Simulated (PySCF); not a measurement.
Ethene, 1,2-dichloro-, (E)-, C2H2Cl2, SMILES Cl/C=C/Cl, point group C2h.

Force field and properties: PBE0/pcSseg-1 (PySCF, grid level 2). Vibrational terms come from second-order perturbation theory with semi-diagonal cubic constants, by steps of ±0.6 along the normal coordinates of each isotopologue. The parent has the commonest isotopes.

Equilibrium geometry (Å):

```csv
atom,x,y,z
Cl1,-2.0708,-0.3996,-0.5080
C2,-0.5234,0.3422,-0.3208
C3,0.5276,-0.3395,0.1082
Cl4,2.0749,0.4022,0.2954
H5,-0.4909,1.3956,-0.5812
H6,0.4951,-1.3930,0.3685
```

Question: Give the equilibrium and ground-state rotational constants (MHz) of parent; ²H at 5; ¹³C at 2; ³⁷Cl at 1, ²H at 5; ³⁷Cl at 1; ³⁷Cl at 1, ¹³C at 2; ¹³C at 2, ²H at 5.

Answer: 
```
            species     Ae      Be      Ce     A0      B0      C0  Δ0 (u Å²)  harmonic ZPE (cm⁻¹)
             parent  53370  1536.4  1493.4  52870    1531  1487.6      0.082                 7480
            ²H at 5  42973  1535.8  1482.8  42622  1530.6  1477.1      0.092                 6780
           ¹³C at 2  52294  1535.2  1491.5  51808    1530  1485.8      0.084                 7436
 ³⁷Cl at 1, ²H at 5  42947  1494.9  1444.6  42597  1489.8  1439.1      0.092                 6774
          ³⁷Cl at 1  53351  1495.3  1454.5  52851  1490.1  1448.9      0.082                 7474
³⁷Cl at 1, ¹³C at 2  52271  1494.4  1452.9  51785  1489.3  1447.4      0.084                 7430
  ¹³C at 2, ²H at 5  42323  1534.7    1481  41986  1529.5  1475.4      0.094                 6735
```

Δ0 = Ic − Ia − Ib from the ground-state constants.

Question: How is the parent's vibrational correction B0 − Be made up?

Answer: 
```json
{"axis": "a", "harmonic": "239", "Coriolis": "-103", "cubic": "-636", "total (MHz)": "-500"}
{"axis": "b", "harmonic": "0.85", "Coriolis": "-0.168", "cubic": "-6", "total (MHz)": "-5.32"}
{"axis": "c", "harmonic": "0.568", "Coriolis": "-0.178", "cubic": "-6.17", "total (MHz)": "-5.78"}
```

Question: And its quartic centrifugal distortion constants from the harmonic force field?

Answer: Asymmetric top, A reduction, Ir representation: ΔJ = 0.11 kHz, ΔJK = -4.92 kHz, ΔK = 579 kHz, δJ = 0.00427 kHz, δK = 0.828 kHz.

A mode lies under 250 cm⁻¹, where this perturbation treatment is rough.

Cost: the PySCF run behind this (6 atoms in its input) took 28 min of wall time on one thread of Arm Neoverse N1, with a peak memory of 0.47 GiB. The host was shared with other jobs.
